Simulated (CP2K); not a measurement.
# CH5FSi (SMILES C[SiH2]F): GFN1-xTB

Aim: the vertical electron affinity of CH5FSi at GFN1-xTB, from 2 runs. 

The calculation is run with CP2K 2026.2.

8 further runs of the same task are left out: 4 that didn't finish, 4 set aside as unsound or not needed.

## 1. Starting point

CH5FSi: 8 atoms, total charge 0, spin state singlet. SMILES: `C[SiH2]F`. The coordinates come from a PBE0-D4/def2-TZVP relaxation.

Bond lengths: C1–Si2 1.853 Å, Si2–F3 1.604 Å, C1–H4 1.092 Å, C1–H5 1.094 Å, C1–H6 1.092 Å, Si2–H7 1.485 Å, Si2–H8 1.485 Å. Some angles: C1–Si2–F3 109.4°, C1–Si2–H7 111.5°, C1–Si2–H8 111.5°, F3–Si2–H7 107.3°, F3–Si2–H8 107.3°, Si2–C1–H4 111.0°, Si2–C1–H5 110.1°, Si2–C1–H6 111.1°, H7–Si2–H8 109.7°, H4–C1–H5 108.1°.

## 2. A single-point energy at GFN1-xTB

Input file qs.inp:

```
&GLOBAL
    PROJECT_NAME qs
    RUN_TYPE ENERGY
    PRINT_LEVEL MEDIUM
&END GLOBAL

&FORCE_EVAL
    METHOD Quickstep
    &DFT
        # Quickstep
        &QS
            METHOD XTB
            EPS_DEFAULT 1.0E-10
            &XTB
                GFN_TYPE TBLITE
                &TBLITE
                    METHOD GFN1
                &END TBLITE
                CHECK_ATOMIC_CHARGES F
            &END XTB
        &END QS
        # cluster boundary conditions
        &POISSON
            PERIODIC NONE
            POISSON_SOLVER ANALYTIC
        &END POISSON
        &SCF
            SCF_GUESS ATOMIC
            EPS_SCF 1.0E-06
            MAX_SCF 150
            ADDED_MOS 4
            &DIAGONALIZATION
                ALGORITHM STANDARD
            &END DIAGONALIZATION
            &MIXING
                METHOD DIRECT_P_MIXING
                ALPHA 0.4
            &END MIXING
            &SMEAR ON
                METHOD FERMI_DIRAC
                ELECTRONIC_TEMPERATURE [K] 300
            &END SMEAR
        &END SCF
        # extra output
        &PRINT
            &MOMENTS
                PERIODIC F
                REFERENCE COM
                MAX_MOMENT 1
            &END MOMENTS
            &MO ON
                ENERGIES T
                OCCUPATION_NUMBERS T
                NDIGITS 6
                &EACH
                    QS_SCF 0
                &END EACH
                ADD_LAST NUMERIC
            &END MO
            &HIRSHFELD OFF
            &END HIRSHFELD
        &END PRINT
    &END DFT
    &SUBSYS
        &CELL
            ABC 15.5 15.7 15.4
            PERIODIC NONE
        &END CELL
        &COORD
            UNIT bohr
            C     -0.9853032     1.3233752    -0.8258103
            Si     0.8473532    -1.2132042     0.7468198
            F      3.6783519    -1.2275661    -0.3378830
            H     -1.0627820     1.0251764    -2.8669035
            H     -2.9228394     1.3477527    -0.1067695
            H     -0.1458869     3.1753068    -0.4694080
            H      1.0179955    -0.7951968     3.5162134
            H     -0.2526564    -3.7439254     0.2381055
        &END COORD
        &TOPOLOGY
            &CENTER_COORDINATES
            &END CENTER_COORDINATES
        &END TOPOLOGY
    &END SUBSYS
&END FORCE_EVAL
```

On the command line:

```bash
OMP_NUM_THREADS=1 cp2k.psmp -i qs.inp -o qs.out
```

Standard output, cut to the lines that bear on the results:

```text
CP2K| version string:                                       CP2K version 2026.2
[...]
 GLOBAL| Method name                                                        CP2K
[...]
 GLOBAL| Run type                                                         ENERGY
[...]
                             - Atoms:                                          8
[...]
                             - Spherical basis functions:                     27
[...]
 Number of electrons:                                                         20
[...]
  *** SCF run converged in    12 steps ***
[...]
  Fermi energy:                                                -0.20461326494152
[...]
 TB_DIPOLE| Moment [Debye]         -1.54537303       0.44578564       0.19807984
 TB_DIPOLE| Derivative [a.u.]       0.00000000       0.00000000       0.00000000
[...]
 ENERGY| Total FORCE_EVAL ( QS ) energy [hartree]            -11.893566468643140
[...]
```

Wall time 0.28 s (1 thread of Arm Neoverse V1, shared host).

## 3. The doublet anion, same level

Input file molecule.inp:

```
&GLOBAL
  PROJECT_NAME molecule
  RUN_TYPE ENERGY
  PRINT_LEVEL MEDIUM
&END GLOBAL

&FORCE_EVAL
  METHOD Quickstep
  &DFT
    CHARGE -1
    MULTIPLICITY 2
    UKS T
    ! Quickstep
    &QS
      METHOD XTB
      EPS_DEFAULT 1.0E-10
      &XTB
        GFN_TYPE TBLITE
        &TBLITE
          METHOD GFN1
        &END TBLITE
        CHECK_ATOMIC_CHARGES F
      &END XTB
    &END QS
    ! cluster boundary conditions
    &POISSON
      PERIODIC NONE
      POISSON_SOLVER ANALYTIC
    &END POISSON
    ! SCF settings
    &SCF
      SCF_GUESS ATOMIC
      EPS_SCF 1.0E-06
      MAX_SCF 250
      ADDED_MOS 8
      EPS_DIIS 1.0E-04
      &DIAGONALIZATION
        ALGORITHM STANDARD
      &END DIAGONALIZATION
      &MIXING
        METHOD DIRECT_P_MIXING
        ALPHA 0.4
      &END MIXING
      &SMEAR ON
        METHOD FERMI_DIRAC
        ELECTRONIC_TEMPERATURE [K] 1000
      &END SMEAR
    &END SCF
    &PRINT
      &MOMENTS
        PERIODIC F
        REFERENCE COM
        MAX_MOMENT 1
      &END MOMENTS
      &MO ON
        ENERGIES T
        OCCUPATION_NUMBERS T
        NDIGITS 6
        &EACH
          QS_SCF 0
        &END EACH
        ADD_LAST NUMERIC
      &END MO
      &HIRSHFELD OFF
      &END HIRSHFELD
    &END PRINT
  &END DFT
  &SUBSYS
    ! vacuum box
    &CELL
      ABC [angstrom] 15.5 15.7 15.4
      PERIODIC NONE
    &END CELL
    &COORD
      UNIT bohr
      C     -0.9853032     1.3233752    -0.8258103
      Si     0.8473532    -1.2132042     0.7468198
      F      3.6783519    -1.2275661    -0.3378830
      H     -1.0627820     1.0251764    -2.8669035
      H     -2.9228394     1.3477527    -0.1067695
      H     -0.1458869     3.1753068    -0.4694080
      H      1.0179955    -0.7951968     3.5162134
      H     -0.2526564    -3.7439254     0.2381055
    &END COORD
    &TOPOLOGY
      &CENTER_COORDINATES
      &END CENTER_COORDINATES
    &END TOPOLOGY
  &END SUBSYS
&END FORCE_EVAL
```

On the command line:

```bash
OMP_NUM_THREADS=1 cp2k.psmp -i molecule.inp > molecule.out 2>&1
```

Standard output, cut to the lines that bear on the results:

```text
CP2K| version string:                                       CP2K version 2026.2
[...]
 GLOBAL| Method name                                                        CP2K
[...]
 GLOBAL| Run type                                                         ENERGY
[...]
                             - Atoms:                                          8
[...]
                             - Spherical basis functions:                     27
[...]
 Number of electrons:                                                         11
[...]
  *** SCF run converged in    15 steps ***
[...]
  Fermi energy:                                                 0.03683802318250
[...]
 TB_DIPOLE| Moment [Debye]          0.57374839       0.32739118      -0.51556061
 TB_DIPOLE| Derivative [a.u.]       0.00000000       0.00000000       0.00000000
[...]
 ENERGY| Total FORCE_EVAL ( QS ) energy [hartree]            -11.957302036901737
[...]
```

Wall time 0.28 s (1 thread of Arm Neoverse V1, shared host).

## 4. Summary of results

Level: GFN1-xTB.

| quantity | value |
| --- | --- |
| singlet CH5FSi: total energy | -11.89357 Eh |
| singlet CH5FSi: dipole moment (from atomic charges alone) | 1.62 D |
| singlet CH5FSi: HOMO energy | -12.10 eV |
| singlet CH5FSi: LUMO energy | -4.67 eV |
| singlet CH5FSi: HOMO–LUMO gap | 7.42 eV |
| doublet anion: total energy | -11.95730 Eh |
| doublet anion: HOMO energy (highest over α and β) | 0.86 eV |
| doublet anion: LUMO energy (lowest over α and β) | 1.15 eV |
| vertical electron affinity (to the doublet anion) | 1.734 eV |

What this shows: A minimal valence basis can't be trusted even for the sign of an electron affinity. xTB total energies overstate such differences by several eV unless an empirical shift is taken off; none is applied here. The dipole (singlet CH5FSi) comes from point charges on the atoms alone, without atomic dipoles, so it is partial. The HOMO (doublet anion) lies at positive energy, 0.86 eV: the electron is unbound at this level or held by a compact basis; values depend on the basis.
